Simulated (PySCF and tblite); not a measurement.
Computed ¹H and ¹³C shifts (ppm) of 5 molecules with 7 carbons each, averaged over conformers at 298.15 K: GIAO wB97X-D/pcSseg-1 (IEF-PCM, chloroform) on PBE0-D3(BJ)/def2-SVP geometries, unscaled, against TMS (¹H), TMS (¹³C) at the same level; H on other atoms than carbon is left out (PySCF, tblite).

P. ¹H: 9.81 (1H), 7.85 (1H), 7.80 (1H), 7.21 (1H), 7.19 (1H) ¹³C: 206.9 (1C), 172.7 (1C), 147.5 (1C), 143.4 (1C), 124.5 (1C), 123.4 (1C), 122.8 (1C)
Q. ¹H: 9.87 (1H), 8.01 (1H), 7.92 (1H), 7.89 (1H), 7.66 (1H) ¹³C: 199.7 (1C), 172.3 (1C), 144.0 (1C), 138.7 (1C), 134.4 (1C), 130.3 (1C), 123.7 (1C)
R. ¹H: 9.89 (1H), 8.23 (2H), 7.95 (1H), 7.86 (2H) ¹³C: 200.6 (1C), 143.8 (1C), 141.7 (1C), 138.7 (2C), 136.4 (2C)
S. ¹H: 7.61 (1H), 7.57 (1H), 7.51 (1H), 7.19 (1H), 3.87 (2H) ¹³C: 172.7 (1C), 156.1 (1C), 138.0 (1C), 129.5 (1C), 120.6 (1C), 120.3 (1C), 49.2 (1C)
T. ¹H: 8.74 (1H), 7.98 (1H), 7.55 (1H), 7.33 (1H), 7.07 (1H), 6.93 (1H), 6.00 (1H) ¹³C: 161.6 (1C), 157.5 (1C), 146.4 (1C), 145.9 (1C), 129.9 (1C), 128.7 (1C), 128.4 (1C)

The molecules:
1. 3-fluorobenzaldehyde, C₇H₅FO, SMILES O=Cc1cccc(F)c1
2. benzaldehyde, C7H6O, SMILES O=Cc1ccccc1
3. salicylaldehyde, C₇H₆O₂, SMILES O=Cc1ccccc1O
4. C₇H₇N, SMILES C=Cc1ccccn1
5. C₇H₈FN, SMILES NCc1cccc(F)c1

(1) Which spectrum belongs to which molecule?

Unscaled shifts at such levels can be off by 15 ppm or more for ¹³C and 0.8 ppm for ¹H.

For scale, the study of O=Cc1cccc(F)c1 took 3.3 min on 1 thread of Arm Neoverse V2, shared host (rough), launched as `OMP_NUM_THREADS=1 python ens_run.py task.json out`.

Answers

(1) P is 3; Q is 1; R is 2; S is 5; T is 4.

Assigned:
1. [O:1]=[CH:2][c:3]1[cH:4][cH:5][cH:6][c:7]([F:8])[cH:9]1: ¹³C: 199.7 (C2), 172.3 (C7), 144.0 (C3), 138.7 (C5), 134.4 (C4), 130.3 (C6), 123.7 (C9) ppm.
2. [O:1]=[CH:2][c:3]1[cH:4][cH:5][cH:6][cH:7][cH:8]1: ¹³C: 200.6 (C2), 143.8 (C6), 141.7 (C3), 138.7 (C4/C8), 136.4 (C5/C7) ppm.
3. [O:1]=[CH:2][c:3]1[cH:4][cH:5][cH:6][cH:7][c:8]1[OH:9]: ¹³C: 206.9 (C2), 172.7 (C8), 147.5 (C6), 143.4 (C4), 124.5 (C5), 123.4 (C7), 122.8 (C3) ppm.
4. [CH2:1]=[CH:2][c:3]1[cH:4][cH:5][cH:6][cH:7][n:8]1: ¹³C: 161.6 (C3), 157.5 (C7), 146.4 (C2), 145.9 (C5), 129.9 (C6), 128.7 (C1), 128.4 (C4) ppm.
5. [NH2:1][CH2:2][c:3]1[cH:4][cH:5][cH:6][c:7]([F:8])[cH:9]1: ¹³C: 172.7 (C7), 156.1 (C3), 138.0 (C5), 129.5 (C4), 120.6 (C9), 120.3 (C6), 49.2 (C2) ppm.
